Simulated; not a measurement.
Program: an electronic-structure code.

Input:

```yaml
crystal:
  periodic: [false, false, false]
  atoms:
    - { symbol: Si, position_ang: [-0.12581, 0.169602, 0.034124] }
    - { symbol: H, position_ang: [0.049637, 0.598214, 1.443974] }
    - { symbol: H, position_ang: [1.149388, 0.234604, -0.718994] }
    - { symbol: H, position_ang: [-1.078254, 1.131132, -0.610044] }
    - { symbol: O, position_ang: [-0.874565, -1.337123, -0.050221] }
    - { symbol: H, position_ang: [-1.648848, -1.351026, -0.623801] }
    - { symbol: O, position_ang: [1.413511, -1.954934, 1.145025] }
    - { symbol: H, position_ang: [0.638585, -2.328623, 0.694533] }
    - { symbol: H, position_ang: [1.157056, -1.950647, 2.075705] }
basis:
  gaussian: { orbitals: "6-31G*" }
hamiltonian:
  xc: pbe0
  dispersion: d4
neb:
  order_check: false
  images: 5
  f_tol: 0.03
  max_iterations: 8
  optimiser: lbfgs
  climbing: immediate
  final_atoms:
    - { symbol: Si, position: [0.25425565, -0.29492072, -0.64873685] }
    - { symbol: H, position: [-0.5720648, -1.38520912, 3.13949496] }
    - { symbol: H, position: [0.723031, -0.62004293, -2.01929698] }
    - { symbol: H, position: [0.06964627, 1.16278031, -0.43698742] }
    - { symbol: O, position: [-1.16778325, -1.13297425, -0.51171636] }
    - { symbol: H, position: [-1.66013476, -0.98430222, 0.30484884] }
    - { symbol: O, position: [1.3777441, -0.71380866, 0.49968896] }
    - { symbol: H, position: [1.71803545, -1.61460866, 0.43664666] }
    - { symbol: H, position: [-0.06202965, -1.20571474, 2.6263592] }
  initial_path: idpp
```

Run as:

```bash
$ dft run input.yaml --threads 1 --pin off --max-ram 2048MiB --backend cpu --events-out ev --progress --plain --runs-dir out
```

Question: What does the program answer?

Answer: The input was rejected before any iteration.

```
Error: 9 input errors — fix all and re-run
  1. invalid value for `neb.final_atoms`: atom 0 takes position alone, and under basis.gaussian position_ang alone
  2. invalid value for `neb.final_atoms`: atom 1 takes position alone, and under basis.gaussian position_ang alone
  3. invalid value for `neb.final_atoms`: atom 2 takes position alone, and under basis.gaussian position_ang alone
  4. invalid value for `neb.final_atoms`: atom 3 takes position alone, and under basis.gaussian position_ang alone
  5. invalid value for `neb.final_atoms`: atom 4 takes position alone, and under basis.gaussian position_ang alone
  6. invalid value for `neb.final_atoms`: atom 5 takes position alone, and under basis.gaussian position_ang alone
  7. invalid value for `neb.final_atoms`: atom 6 takes position alone, and under basis.gaussian position_ang alone
  8. invalid value for `neb.final_atoms`: atom 7 takes position alone, and under basis.gaussian position_ang alone
  9. invalid value for `neb.final_atoms`: atom 8 takes position alone, and under basis.gaussian position_ang alone
```

The PBE0-D4/6-31G* path search behind this (9 atoms in its input) lasted 0.02 s of wall time on one thread of Arm Neoverse V2. The host was shared, so the time is rough. The program was a development build.
